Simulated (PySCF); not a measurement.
Work out the structure from these simulated measurements.

Formula: C4H7Cl.

* 13C NMR: chemical shifts (computed TMS as zero) by class: 142.3 (1 C), 129.8 (1 C), 25.4 (1 C), 15.8 (1 C) ppm [GIAO PBE0/pcSseg-1]
* Polarisability: 64.1 au [PBE0/def2-SVPD]
* 1H NMR: chemical shifts (computed TMS as zero) by class: 6.10 (1 H), 6.00 (1 H), 2.43 (2 H), 1.05 (3 H) ppm [GIAO PBE0/pcSseg-1]
* Dipole: 1.68 D [PBE0/def2-SVPD]
* Triplet: lowest triplet excitation (Tamm–Dancoff): 4.23 eV [TDA PBE0/def2-SVPD]
* Rotational structure: rotational constants A, B, C: 8.955, 2.008, 1.785 GHz [GFN2-xTB]
* NMR, other nuclei: isotropic shieldings of nuclei other than C and H, by class: 777 (1 Cl) ppm [GIAO PBE0/pcSseg-1]

Electronic properties: PySCF, gas phase, density fitting. Levels stand in brackets. NMR shifts are as computed; neighbouring signals can stand in another order in a measured spectrum. Geometry: GFN2-xTB, one conformer, isolated molecule. NMR values are class means; diastereotopic atoms form classes of their own.

Question: Propose a structure and show how it fits.

Answer: Numbering: `[CH3:1][CH2:2]/[CH:3]=[CH:4]\[Cl:5]`. Its formula, C4H7Cl, gives 1 degree of unsaturation: 0 rings and 1 π bond in the structure found. 4 carbons fall into 4 classes; from least to most shielded: alkene CH carbon [C3] (142.3 ppm), vinylic C–Cl carbon [C4] (129.8 ppm), allylic carbon [C2] (25.4 ppm), methyl carbon [C1] (15.8 ppm). Hydrogen classes from least to most shielded: 1 H on a vinylic C–Cl carbon, C4 (6.10 ppm), 1 H on an alkene CH carbon, C3 (6.00 ppm), 2 H on an allylic carbon, C2 (2.43 ppm, a mean of values up to 1.0 ppm apart in this geometry), 3 H on a methyl carbon, C1 (1.05 ppm). The other shieldings belong to: 777 ppm, vinyl chlorine [Cl5]. The optimised geometry has point group C1 and is an asymmetric top. Structure: `CC/C=C\Cl`. Computed isomers that give other values at the same levels: `CC(C)=CCl` (13C chemical shifts (computed TMS as zero) by class: 143.2 (1 C), 123.8 (1 C), 25.4 (1 C), 20.3 (1 C) ppm); `ClC1CCC1` (13C chemical shifts (computed TMS as zero) by class: 56.8 (1 C), 36.1 (2 C), 15.3 (1 C) ppm); `ClCC1CC1` (13C chemical shifts (computed TMS as zero) by class: 57.2 (1 C), 17.7 (1 C), 8.0 (2 C) ppm). The assignments are read from this structure; whether some other isomer fits the data as well wasn't checked.

Shape of the structure used: `[CH3:1][CH2:2]/[CH:3]=[CH:4]\[Cl:5]`: C1–C2–C3–C4 116°.

Wall-clock times with 12 atoms in the input: PBE0/pcSseg-1 NMR shielding (4 runs), 7.8 to 10 s each; TDDFT PBE0/def2-SVPD, 13 s. They ran on one thread of Arm Neoverse V1 or Intel Xeon Platinum 8488C (where recorded). The times give a sense of scale, and aren't a controlled comparison. Some hosts were shared, so the times are rough.
